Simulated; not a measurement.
Input (PBE0/def2-TZVP):

Input:
```yaml
crystal:
  periodic: [false, false, false]
  atoms:
    - {symbol: S, position_ang: [-0.00000000, -0.00000000, -0.07936290]}
    - {symbol: H, position_ang: [0.00000000, 0.00000000, 1.26980637]}
basis:
  gaussian:
    orbitals: def2-TZVP
hamiltonian:
  xc: {name: PBE0}
total_charge: -1
```

End of the output:

```
integrals: 0.00 GiB planned
315 factors; their error is unknown
mean field: 0.08 GiB planned
mean field evaluation 1: about -10848.4147 eV, gradient 1.2e1 eV
mean field evaluation 2: about -10848.4649 eV, gradient 1.1e1 eV
mean field evaluation 4: about -10848.6837 eV, gradient 2.2e-1 eV
mean field evaluation 8: about -10848.7089 eV, gradient 1.2e-3 eV
mean field -10848.70889930 eV, -398.6826985303 hartree, gradient 9.2e-6 eV, S^2 0.000000; 0 other end points of the search recorded, 0 dependent functions left out
reference -10848.70891640 eV, -398.6826991586 hartree; 9, 9 occupied and 34, 34 virtual orbitals, 315 factors
Total energy: -10848.70891640 eV, -398.6826991586 hartree
```
